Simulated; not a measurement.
in.yaml

```yaml
crystal:
  periodic: [false, false, false]
  atoms:
    - {symbol: Si, position_ang: [0.000000, 0.000000, 0.000000]}
    - {symbol: O, position_ang: [0.000000, 0.000000, 1.508831]}
basis:
  gaussian: {orbitals: cc-pVDZ, point_charges: [{charge: -0.50, position_ang: [2.656, 0.667, 0.404]}]}
magnetization: {spin_polarized: true, initial_magnetization: 0}
correlation: {method: bccd, electrons: outside_noble_gas, diis_vectors: 4}
output: {forces: true}
```

```sh
$ dft run in.yaml --threads 1 --pin off --events-out ev --progress --plain --max-ram 2176MiB
```

Log:

```
314 factors; integrals over basis functions are off by at most 4.4e-4 eV
mean field evaluation 1: about -9894.8670 eV, gradient 3.2e1 eV
mean field evaluation 2: about -9894.8923 eV, gradient 3.2e1 eV
mean field evaluation 4: about -9899.4962 eV, gradient 1.5e0 eV
mean field evaluation 8: about -9899.5296 eV, gradient 8.2e-2 eV
mean field evaluation 16: about -9893.9172 eV, gradient 3.8e1 eV
mean field evaluation 32: about -9894.2663 eV, gradient 1.2e1 eV
mean field evaluation 64: about -9896.0342 eV, gradient 3.4e-2 eV
mean field evaluation 96: about -9896.0844 eV, gradient 1.1e0 eV
mean field evaluation 128: about -9896.0342 eV, gradient 2.5e-4 eV
mean field evaluation 160: about -9894.1910 eV, gradient 9.0e0 eV
mean field -9899.52972014 eV, -363.8010070731 hartree, gradient 1.3e-6 eV, S^2 0.000000; 5 other end points of the search recorded, 0 dependent functions left out
determinant -9899.52972014 eV, -363.8010070731 hartree, with singles and doubles -9907.06628824 eV, -364.0779708419 hartree
determinant -9896.03417310 eV, -363.6725480886 hartree, with singles and doubles -9901.98257034 eV, -363.8911476550 hartree
6 core orbitals not correlated: weight in the atoms' cores, before any rotation towards them, 1.000 or more for the frozen orbitals, at most 0.000 for the correlated occupied ones
reference -9899.52972014 eV, -363.8010070731 hartree; 5, 5 occupied and 21, 21 virtual orbitals, 314 factors
second order -7.36666609 eV of doubles, -0.00000000 eV of singles
cycle   1  -7.46154545 eV  change    7.5e-2 eV  update   3.1e-2
cycle   2  -7.47919039 eV  change   -1.8e-2 eV  update   1.4e-2
cycle   3  -7.48761768 eV  change   -8.4e-3 eV  update   3.8e-3
cycle   4  -7.48337475 eV  change    4.2e-3 eV  update   7.8e-4
cycle   5  -7.48347831 eV  change   -1.0e-4 eV  update   3.6e-4
cycle   6  -7.48377053 eV  change   -2.9e-4 eV  update   8.3e-5
cycle   7  -7.48370815 eV  change    6.2e-5 eV  update   2.9e-5
cycle   8  -7.48373154 eV  change   -2.3e-5 eV  update   1.3e-5
cycle   9  -7.48373089 eV  change    6.5e-7 eV  update   5.6e-6
cycle  10  -7.48373246 eV  change   -1.6e-6 eV  update   2.5e-6
cycle  11  -7.48373134 eV  change    1.1e-6 eV  update   1.0e-6
cycle  12  -7.48373176 eV  change   -4.2e-7 eV  update   5.6e-7
the calculation of the forces begins
Total energy: -9907.01345191 eV, -364.0760291426 hartree
Atom 0 at     0.000000     0.000000     0.000000 Å, force     0.634826     0.159424    -1.721670 eV/Å
Atom 1 at     0.000000     0.000000     1.508831 Å, force    -0.326810    -0.082072     1.954177 eV/Å
Dipole moment:     0.172455     0.043308    -0.572647 e Å
```

Forces (eV/Å):
```
Si   0.635  0.159 -1.722
O   -0.327 -0.082  1.954
```

Ran on 1 thread of Intel Xeon 6975P-C, shared host: 1.1 s wall, 0.12 GiB peak host memory.
